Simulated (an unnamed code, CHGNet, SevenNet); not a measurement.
# Lattice parameter a of chalcopyrite AgAlS₂ at several levels of theory

No measured value is used here.

```
level (code)            value (Å)
---------------------  ----------
CHGNet 0.3.0                5.788
CHGNet-r²SCAN               5.784
SevenNet-l3i5               5.748
LDA (unnamed code)                5.553
PBE-D3(BJ) (unnamed code)    (withheld)
r²SCAN+rVV10 (unnamed code)  (withheld)
```

### Question
What belongs in the gaps?

### Answer

- PBE-D3(BJ) (unnamed code), value (Å): 5.680
- r²SCAN+rVV10 (unnamed code), value (Å): 5.708

Cutoffs differ between the levels. The unnamed code's density-functional and Hartree–Fock values are scalar-relativistic unless marked +SOC, with PAW data made under PBE.

Machine-learned potentials (CHGNet 0.3.0, CHGNet-r²SCAN, SevenNet-l3i5) are trained on DFT data: a solid inside that data is no test of them.
